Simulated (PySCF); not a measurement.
# Which basis set comes closest?

Molecule: SMILES CCC[N+](=O)[O-], C3H7NO2.

Mapped SMILES: `[CH3:1][CH2:2][CH2:3][N+:4](=[O:5])[O-:6]`. Hydrogens are named by the atom that carries them.

Geometry PBE0-D3(BJ)/def2-SVP throughout; GIAO in PySCF 2.14, gas phase, one conformer, non-relativistic; equivalent atoms averaged; functional PBE0.

Reference values (measured; solution, not stated per compound (mostly CDCl3 or CCl4); Pretsch, Buehlmann, Badertscher, Structure Determination of Organic Compounds, 4th ed. (2009)): δ(C3) = 77.4 ppm, δ(C2) = 21.2 ppm, δ(C1) = 10.8 ppm, δ(H(C3)) = 4.28 ppm, δ(H(C2)) = 2.01 ppm, δ(H(C1)) = 1.03 ppm. Computed shifts are taken against TMS, calculated as an isolated molecule at each level.

Problem. How do the basis sets pcSseg-0, cc-pVDZ, aug-cc-pVDZ, cc-pVTZ, IGLO-III, pcSseg-2 perform against the reference? Times are CPU seconds on 1 thread of an AMD EPYC 7B13, shared host.

Solution. 
```
  basis set  functions    C3    C2    C1  H(C3)  H(C2)  H(C1)  mean abs. error C  mean abs. error H  core-s
   pcSseg-0         68  84.7  21.1  13.8   4.61   2.03   1.15                3.5               0.16     4.9
    cc-pVDZ        119  74.5  22.3  12.8   3.86   1.75   0.86                2.0               0.28       9
aug-cc-pVDZ        201  73.3  22.6  11.5   4.25   2.02   0.96                2.1               0.04      18
    cc-pVTZ        278  76.1  22.0  11.9   4.08   1.93   0.91                1.1               0.13      29
   IGLO-III        280  79.0  22.8  12.0   4.18   1.97   0.91                1.5               0.09      27
   pcSseg-2        314  79.3  23.1  12.4   4.09   1.94   0.90                1.8               0.13      37
```

For ¹³C the closest is cc-pVTZ (1.1 ppm) and the furthest pcSseg-0 (3.5 ppm).

For ¹H the closest is aug-cc-pVDZ (0.04 ppm) and the furthest cc-pVDZ (0.28 ppm). Where a smaller basis beats a larger one, errors probably cancel; the largest sets show where the functional converges. One molecule is a small sample, and vibrational and solvent effects are absent from the calculation.

A small basis that lands close on one nucleus may do so by chance; judge by the trend and by all nuclei.
